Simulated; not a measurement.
An input meant for Si(SH)2H2 (SiH4S2) (charge 0, singlet; scaled by 0.92; with a point charge).

```yaml
crystal:
  periodic: [false, false, false]
  atoms:
    - {symbol: Si, position_ang: [-0.462688, 0.011409, -0.324739]}
    - {symbol: S, position_ang: [-0.538516, -0.030775, 1.638115]}
    - {symbol: H, position_ang: [0.144612, 0.990946, 1.781939]}
    - {symbol: S, position_ang: [1.358121, 0.010505, -1.062978]}
    - {symbol: H, position_ang: [1.691479, -1.036187, -0.493267]}
    - {symbol: H, position_ang: [-1.013132, 1.141667, -0.849145]}
    - {symbol: H, position_ang: [-1.179876, -1.087565, -0.689943]}
basis:
  gaussian: {orbitals: def2-mTZVP, point_charges: [{charge: -1.00, position_ang: [5.736, -0.369, -0.790]}]}
total_charge: 3
magnetization: {spin_polarized: true, initial_magnetization: 1}
hamiltonian: {xc: {name: r2SCANh}, dispersion: d3bjatm}
scf: {omitted_lower_state_checks: [starts]}
output: {forces: true}
```

```sh
$ dft run in.yaml --threads 4 --pin off --events-out ev --progress --plain --max-ram 3916MiB
```

It prints (some lines left out):

```
Functional definition: r2SCANh
713 factors; integrals over basis functions are off by at most 1.3e-3 eV
mean field evaluation 1: about -29563.4730 eV, gradient 3.1e1 eV
mean field evaluation 2: about -29539.7473 eV, gradient 5.6e1 eV
mean field evaluation 4: about -29569.4446 eV, gradient 7.5e0 eV
mean field evaluation 8: about -29570.0591 eV, gradient 7.4e-1 eV
mean field evaluation 16: about -29570.1187 eV, gradient 5.2e-2 eV
mean field evaluation 32: about -29570.1476 eV, gradient 4.1e-3 eV
mean field -29570.14763442 eV, -1086.6828821989 hartree, gradient 3.8e-6 eV, S^2 1.331125; 0 other end points of the search recorded, 0 dependent functions left out
reference -29570.14764701 eV, -1086.6828826616 hartree; 24, 23 occupied and 54, 55 virtual orbitals, 713 factors
Total energy: -29570.20320432 eV, -1086.6849243551 hartree
Atom 0 at    -0.462688     0.011409    -0.324739 Å, force    -2.277321     1.738453    -1.532951 eV/Å
Atom 1 at    -0.538516    -0.030775     1.638115 Å, force    -2.626537    -3.759942     5.283537 eV/Å
Atom 2 at     0.144612     0.990946     1.781939 Å, force     2.692701     4.037866     1.077971 eV/Å
Atom 3 at     1.358121     0.010505    -1.062978 Å, force     4.508960     2.971356    -4.493571 eV/Å
Atom 4 at     1.691479    -1.036187    -0.493267 Å, force     2.600284    -4.209192     2.140398 eV/Å
Atom 5 at    -1.013132     1.141667    -0.849145 Å, force    -1.647136     2.915736    -0.864366 eV/Å
Atom 6 at    -1.179876    -1.087565    -0.689943 Å, force    -1.721382    -3.767642    -1.703598 eV/Å
Dipole moment:     0.518423    -0.107422    -0.201251 e Å
Checks for a lower state left out: starts
```

In this input the charge is far from what the species holds (3 typed, 0 meant). The calculation finished and met its thresholds. The result belongs to that input, not to the species as meant.

The charge 3 doublet is spin-contaminated (final ⟨S²⟩ up to 1.33, 0.75 for a pure state).

Timing: the calculation behind this (7 atoms in its input) needed 5.5 s of wall time on 4 threads of Arm Neoverse V1. The host was shared with other jobs. The program was a development build.
